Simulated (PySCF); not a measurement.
# C₄H₇N: runs on many settings

Aim: see how C₄H₇N (`C=CCN=C`) answers to the choice of functional, basis, grid and SCF options.

Programs: PySCF 2.14.0, with density-fitted response routines of our own. Each step states its level of theory. These are calculated values for one molecule, in the gas phase or a continuum, unless marked as measured. Atoms count from 0, in the outputs and in this text.

### 1 The starting structure

12 atoms, charge 0, multiplicity 1; geometry from: GFN2-xTB.

Bonds of the start (Å): C0–C1 1.32, C1–C2 1.50, C2–N3 1.44, N3–C4 1.25, C0–H5 1.08, C0–H6 1.08, C1–H7 1.08, C2–H8 1.10, C2–H9 1.10, C4–H10 1.08, C4–H11 1.10.

### 2 NMR shieldings: PBE0/IGLO-II

What the job is given:

```
{"job": {"kind": "nmr", "xc": "PBE0", "basis": "IGLO-II", "pop": true, "scf": {"aux": "def2-universal-jkfit", "guess": "atom"}}, "charge": 0, "multiplicity": 1}
C     -2.062607     0.430130    -0.067671
C     -1.113715    -0.481994     0.011342
C      0.246174    -0.338919    -0.605559
N      1.243021    -0.666010     0.374168
C      2.119932     0.167564     0.684627
H     -1.919569     1.356903    -0.599886
H     -3.028093     0.286405     0.386191
H     -1.262483    -1.404724     0.553478
H      0.342996    -1.082353    -1.406959
H      0.375574     0.669071    -1.032813
H      2.851199    -0.106090     1.431120
H      2.208769     1.169333     0.245935
```

With the program's defaults for keys left out, this is: GIAO PBE0/IGLO-II NMR shielding, non-relativistic, gas phase.

The run is started by

```sh
$ OMP_NUM_THREADS=1 python probes_run.py task.json out
```

The driver reads the jobs from task.json and runs them one after another.

What it wrote:

```text
final grid: 93432 points
cycle   1  E = -210.8165729482  dE =  1.424e+00  |g| = 1.109e+00  |ddm| = 2.753e+00
cycle   2  E = -210.5899363882  dE =  2.266e-01  |g| = 1.434e+00  |ddm| = 2.496e+00
cycle   3  E = -211.0899973055  dE = -5.001e-01  |g| = 3.889e-01  |ddm| = 1.970e+00
cycle   4  E = -211.1232657186  dE = -3.327e-02  |g| = 6.694e-02  |ddm| = 2.615e-01
cycle   5  E = -211.1242137196  dE = -9.480e-04  |g| = 1.812e-02  |ddm| = 4.878e-02
cycle   6  E = -211.1242713400  dE = -5.762e-05  |g| = 8.656e-03  |ddm| = 1.553e-02
cycle   7  E = -211.1242902947  dE = -1.895e-05  |g| = 1.500e-03  |ddm| = 6.576e-03
cycle   8  E = -211.1242907743  dE = -4.796e-07  |g| = 3.661e-04  |ddm| = 1.706e-03
cycle   9  E = -211.1242908043  dE = -3.001e-08  |g| = 9.959e-05  |ddm| = 3.343e-04
cycle  10  E = -211.1242908066  dE = -2.266e-09  |g| = 2.448e-05  |ddm| = 1.064e-04
cycle  11  E = -211.1242908067  dE = -1.394e-10  |g| = 4.322e-06  |ddm| = 2.689e-05
converged SCF energy = -211.1242908067

GIAO shielding tensors (ppm)
atom      isotropic    diamagn.    paramagn.     s11        s22        s33       span
  0 C       70.693     252.289    -181.596    -38.161     85.242    164.999    203.160
  1 C       42.508     252.920    -210.412    -77.772     49.089    156.206    233.978
  2 C      114.975     244.898    -129.923     89.941    111.151    143.835     53.894
  3 N     -139.151     324.566    -463.718   -513.986   -163.224    259.757    773.743
  4 C       36.353     252.587    -216.234    -59.934     49.733    119.261    179.195
  5 H       26.763      32.331      -5.569     23.886     26.293     30.109      6.223
  6 H       26.932      30.123      -3.191     24.352     26.240     30.203      5.850
  7 H       25.318      30.868      -5.551     23.336     24.829     27.788      4.451
  8 H       26.981      30.252      -3.271     25.091     26.009     29.841      4.750
  9 H       28.364      32.942      -4.577     26.164     29.251     29.679      3.515
 10 H       25.044      29.838      -4.794     23.792     24.791     26.549      2.756
 11 H       24.449      31.314      -6.865     21.793     24.901     26.652      4.859
```

Run time: 8.2 s. Hardware: 1 thread of AMD EPYC 9R45, shared host; peak memory 0.6 GiB.

The references, computed at this level on geometries of the same kind, shield at (ppm): 1H TMS 32.10, 13C TMS 189.0, 15N NH3 267.1. Their shielding less the atom's gives the shift. The references are single molecules in the gas phase, so shifts against H2O, NH3, PH3, H3PO4 or CFCl3 are not on the usual liquid scales and can be off by tens of ppm. Atoms listed in one row are averaged.

| atoms | environment | σ (ppm) | δ (ppm) |
| --- | --- | --- | --- |
| C4 | C=N carbon | 36.4 | 152.7 |
| C1 | alkene CH | 42.5 | 146.5 |
| C0 | terminal =CH2 carbon | 70.7 | 118.3 |
| C2 | allylic sp3 CH2 bonded to N | 115.0 | 74.0 |
| H11 | hydrogen on a C=N carbon | 24.45 | 7.65 |
| H10 | hydrogen on a C=N carbon | 25.04 | 7.06 |
| H7 | hydrogen on an alkene CH | 25.32 | 6.78 |
| H5 | hydrogen on a terminal =CH2 carbon | 26.76 | 5.34 |
| H6 | hydrogen on a terminal =CH2 carbon | 26.93 | 5.17 |
| H8, H9 | hydrogen on an allylic sp3 CH2 bonded to N | 27.67 | 4.43 |
| N3 | imine nitrogen | -139.2 | 406.3 |

The run also stored atomic charges by several schemes (e):

| atoms | Mulliken | IAO | Hirshfeld | ESP fit |
| --- | --- | --- | --- | --- |
| C0 | -0.17 | -0.33 | -0.11 | -0.52 |
| C1 | -0.09 | -0.13 | -0.04 | -0.04 |
| C2 | -0.08 | -0.16 | -0.03 | 0.20 |
| N3 | -0.23 | -0.25 | -0.14 | -0.49 |
| C4 | 0.00 | -0.13 | 0.00 | 0.18 |

Mayer bond orders: C0–C1 1.94, C1–C2 0.97, C2–N3 0.95, N3–C4 2.00.

Orbitals, density, ELF and potential are computed afterwards from the orbital file.

Frontier orbitals at PBE0/IGLO-II, with the share of their density that lies nearest to each atom:

| orbital | energy (eV) | lies on |
| --- | --- | --- |
| HOMO | -7.31 | N3 64 %; H11 10 %; H9 8 % |
| LUMO | -0.33 | N3 29 %; C4 28 %; H10, H11 about 9 % each |

ELF in a plane through or near 7 of the atoms.

Ten even steps from '0' (0.00) to '9' (1.00):
```
0000000000000000000000000000
0000000000000000000000000000
0000000000000000000000000000
0000000000000000001100000000
0000001575100000158850000000
0000006999400000489982000000
0000007999600100599982000000
0000005999500200379972000000
0000013798300211354465410000
0000246433643345681278740000
0001478728766475268578740000
0000367557326254316445510000
0000122138887127995101000000
0000000038997029998200000000
0000000038995029999300000000
0000000004651008997100000000
0000000000000002441000000000
0000000000000000000000000000
0000000000000000000000000000
0000000000000000000000000000
```
The map spans 11.3 Å across and 8.3 Å up, centred on the molecule. Atoms in the plane (x, y in Å): C0 (2.1, 0.3), C1 (1.1, -0.5), N3 (-1.3, -0.7), C4 (-2.2, 0.1), H5 (2.0, 1.4), H7 (1.1, -1.6), H11 (-2.2, 1.2).

On the surface of density 0.002 e/bohr³ the electrostatic potential runs from -1.59 V near N3 to 0.89 V near H11.

### 3 J couplings: BHandHLYP/def2-SVPD in tetrahydrofuran

Settings changed since step 2:

```diff
@@ -1,2 +1,2 @@
-{"job": {"kind": "nmr", "xc": "PBE0", "basis": "IGLO-II", "pop": true, "scf": {"aux": "def2-universal-jkfit", "guess": "atom"}}, "charge": 0, "multiplicity": 1}
+{"job": {"kind": "j", "xc": "BHandHLYP", "basis": "def2-SVPD", "solvent": "tetrahydrofuran", "grid": 4}, "charge": 0, "multiplicity": 1}
 C     -2.062607     0.430130    -0.067671
```

Method: BHandHLYP/def2-SVPD indirect spin-spin coupling, non-relativistic, IEF-PCM tetrahydrofuran.

What it wrote:

```text
coarse grid: 9752 points
cycle   1  E = -211.0039347017  dE =  6.209e-01  |g| = 2.954e-01  |ddm| = 5.020e+00
cycle   2  E = -211.0173001405  dE = -1.337e-02  |g| = 2.475e-01  |ddm| = 1.203e+00
cycle   3  E = -211.0302094920  dE = -1.291e-02  |g| = 6.436e-02  |ddm| = 5.917e-01
cycle   4  E = -211.0310490450  dE = -8.396e-04  |g| = 2.496e-02  |ddm| = 1.815e-01
cycle   5  E = -211.0311995437  dE = -1.505e-04  |g| = 3.894e-03  |ddm| = 4.756e-02
cycle   6  E = -211.0312034540  dE = -3.910e-06  |g| = 1.669e-03  |ddm| = 9.399e-03
final grid: 252264 points
cycle   7  E = -211.0570475096  dE = -1.488e-05  |g| = 2.276e-03  |ddm| = 7.485e-02
cycle   8  E = -211.0570478194  dE = -3.098e-07  |g| = 2.082e-03  |ddm| = 9.492e-03
cycle   9  E = -211.0570488697  dE = -1.050e-06  |g| = 2.807e-04  |ddm| = 2.738e-03
cycle  10  E = -211.0570488891  dE = -1.937e-08  |g| = 1.132e-04  |ddm| = 5.554e-04
cycle  11  E = -211.0570488925  dE = -3.383e-09  |g| = 3.604e-05  |ddm| = 5.054e-04
cycle  12  E = -211.0570488928  dE = -3.404e-10  |g| = 1.148e-05  |ddm| = 5.690e-05
converged SCF energy = -211.0570488928

Indirect spin-spin couplings (Hz)
  i      j    bonds     total        FC       PSO       DSO        SD
  0 C    1 C    1    205.142   214.153    -9.145     0.134         -
  0 C    2 C    2     -3.144    -2.859    -0.245    -0.040         -
  0 C    3 N    3     -6.312    -6.243    -0.110     0.025     0.016
  0 C    4 C    4      0.209     0.186     0.078    -0.055         -
  0 C    5 H    1    213.196   212.412     0.178     0.606         -
  0 C    6 H    1    217.110   216.329     0.213     0.568         -
  0 C    7 H    2     -8.664    -6.893    -1.190    -0.580         -
  0 C    8 H    3     13.493    13.701     0.167    -0.375         -
  0 C    9 H    3      7.089     7.347    -0.273     0.015         -
  0 C   10 H    5      0.258     0.322     0.194    -0.258         -
  1 C    2 C    1    117.334   118.144    -1.035     0.225         -
  1 C    3 N    2      3.144     2.894     0.153    -0.016     0.113
  1 C    4 C    3     12.577    12.509     0.135    -0.067         -
  1 C    5 H    2    -13.207   -11.235    -1.433    -0.538         -
  1 C    6 H    2    -10.568    -8.672    -1.337    -0.558         -
  1 C    7 H    1    215.785   215.083    -0.140     0.843         -
  1 C    8 H    2    -22.370   -22.324     0.044    -0.090         -
  1 C    9 H    2     -7.489    -7.159    -0.196    -0.134         -
  1 C   10 H    4     -3.184    -3.119     0.230    -0.296         -
  1 C   11 H    4     -2.587    -2.533     0.120    -0.174         -
  2 C    3 N    1    -19.978   -20.296     0.850    -0.093    -0.439
  2 C    4 C    2    -13.718   -13.240    -0.401    -0.078         -
  2 C    5 H    3     10.381    10.460    -0.103     0.024         -
  2 C    6 H    3     15.545    15.748     0.266    -0.469         -
  2 C    7 H    2     -1.091    -0.910     0.020    -0.201         -
  2 C    8 H    1    189.892   188.552     0.417     0.923         -
  2 C    9 H    1    179.566   178.270     0.325     0.971         -
  2 C   10 H    3     21.085    21.361     0.326    -0.603         -
  2 C   11 H    3     15.624    15.801    -0.168    -0.008         -
  3 N    4 C    1    -57.252   -61.988     7.605    -0.049    -2.820
  3 N    5 H    4      1.570     1.497    -0.040     0.083     0.030
  3 N    6 H    4      1.567     1.542    -0.096     0.111     0.010
  3 N    7 H    3     -2.997    -3.037     0.107    -0.058    -0.009
  3 N    8 H    2      8.159     8.035     0.132     0.031    -0.040
  3 N    9 H    2      2.417     2.136     0.169     0.107     0.005
  3 N   10 H    2     -5.102    -6.499     1.350     0.231    -0.184
  3 N   11 H    2      8.050     6.550     1.329     0.276    -0.105
  4 C    6 H    5      0.466     0.539     0.185    -0.259         -
  4 C    7 H    4     -0.551    -0.474     0.260    -0.337         -
  4 C    8 H    3     15.356    15.683     0.195    -0.522         -
  4 C    9 H    3     10.975    11.370    -0.393    -0.001         -
  4 C   10 H    1    241.815   241.527    -0.378     0.666         -
  4 C   11 H    1    214.903   214.695    -0.507     0.715         -
  5 H    6 H    2     -5.202    -4.396     2.762    -3.568         -
  5 H    7 H    3     14.516    16.003     1.875    -3.361         -
  5 H    8 H    4     -4.128    -3.832     0.751    -1.047         -
  5 H    9 H    4     -0.234    -0.661    -1.141     1.569         -
  5 H   10 H    6     -0.351    -0.095     0.637    -0.894         -
  6 H    7 H    3     10.198    10.653     0.328    -0.784         -
  6 H    8 H    4     -4.607    -4.102     1.152    -1.657         -
  6 H    9 H    4     -1.035    -0.470     1.109    -1.674         -
  6 H   10 H    6     -0.472    -0.206     0.668    -0.934         -
  6 H   11 H    6     -0.355    -0.120     0.594    -0.829         -
  7 H    8 H    3      4.193     4.326     0.609    -0.742         -
  7 H    9 H    3      7.168     8.106     1.938    -2.876         -
  7 H   11 H    5     -0.249     0.121     0.968    -1.339         -
  8 H    9 H    2    -14.328   -13.854     1.649    -2.122         -
  8 H   10 H    4     -4.619    -4.030     1.347    -1.936         -
  8 H   11 H    4     -4.035    -3.615     0.953    -1.373         -
  9 H   10 H    4     -1.413    -0.741     1.267    -1.939         -
  9 H   11 H    4      0.258    -0.232    -1.283     1.773         -
 10 H   11 H    2      7.680     8.592     2.506    -3.418         -
```

Run time: 12 s. Hardware: 1 thread of AMD EPYC 9R45, shared host; peak memory 0.77 GiB.

The basis is not made for couplings: without tight functions at the nuclei these values are rough.

A choice of the couplings up to four bonds, sorted by the number of bonds, with means over like pairs; isotopes 13C, 1H, 15N:

| pair | bonds | J (Hz) | Fermi contact (Hz) | dihedral (°) |
| --- | --- | --- | --- | --- |
| C4–H10 | 1 | 241.8 | 241.5 | – |
| C0–H6 | 1 | 217.1 | 216.3 | – |
| C1–H7 | 1 | 215.8 | 215.1 | – |
| C4–H11 | 1 | 214.9 | 214.7 | – |
| C0–H5 | 1 | 213.2 | 212.4 | – |
| C0–C1 | 1 | 205.1 | 214.2 | – |
| C2–H8 | 1 | 184.7 | 183.4 | – |
| C1–C2 | 1 | 117.3 | 118.1 | – |
| N3–C4 | 1 | -57.3 | -62.0 | – |
| C1–H8 | 2 | -14.9 | -14.7 | – |
| H8–H9 | 2 | -14.3 | -13.9 | – |
| C2–C4 | 2 | -13.7 | -13.2 | – |
| C1–H5 | 2 | -13.2 | -11.2 | – |
| C1–H6 | 2 | -10.6 | -8.7 | – |
| C0–H7 | 2 | -8.7 | -6.9 | – |
| N3–H11 | 2 | 8.1 | 6.5 | – |
| H10–H11 | 2 | 7.7 | 8.6 | – |
| N3–H8 | 2 | 5.3 | 5.1 | – |
| C2–H10 | 3 | 21.1 | 21.4 | 180 |
| C2–H11 | 3 | 15.6 | 15.8 | -1 |
| C2–H6 | 3 | 15.5 | 15.7 | 180 |
| H5–H7 | 3 | 14.5 | 16.0 | 179 |
| C4–H8 | 3 | 13.2 | 13.5 | – |
| C1–C4 | 3 | 12.6 | 12.5 | -122 |
| C2–H5 | 3 | 10.4 | 10.5 | 0 |
| C0–H8 | 3 | 10.3 | 10.5 | – |
| H6–H7 | 3 | 10.2 | 10.7 | -1 |
| C1–H10 | 4 | -3.2 | -3.1 | – |
| H8–H10 | 4 | -3.0 | -2.4 | – |
| H6–H8 | 4 | -2.8 | -2.3 | – |
| C1–H11 | 4 | -2.6 | -2.5 | – |
| H5–H8 | 4 | -2.2 | -2.2 | – |
| H8–H11 | 4 | -1.9 | -1.9 | – |
| N3–H5 | 4 | 1.6 | 1.5 | – |
| N3–H6 | 4 | 1.6 | 1.5 | – |

Means hide unlike values in this fixed geometry: C1–H8 from -22.4 to -7.5 Hz; N3–H8 from 2.4 to 8.2 Hz; C0–H8 from 7.1 to 13.5 Hz. They hold only if the pairs exchange fast.

The spin-dipole term was solved for some atoms only; pairs without it lack that part.

Quadrupole couplings from the field gradients of the same density:

| atom | isotope | eQq/h (MHz) | η |
| --- | --- | --- | --- |
| N3 | 14N | -5.075 | 0.48 |

Shifts (PBE0/IGLO-II, unscaled) and these couplings together give the proton spectrum at 500 MHz below.

1H NMR δ 7.65 (dt, J = 7.7, 1.9 Hz, 1H), 7.06 (dt, J = 7.7, 3.0 Hz, 1H), 6.78 (ddt, J = 14.5, 10.2, 5.7 Hz, 1H), 5.34 (ddt, J = 14.5, 5.2, 2.2 Hz, 1H), 5.17 (ddt, J = 10.2, 5.2, 2.8 Hz, 1H), 4.43 (dqd, J = 5.7, 2.7, 1.9 Hz, 2H). The letters are first-order; like nuclei with unlike couplings give more lines.

(Continued in part 2 of 2.)
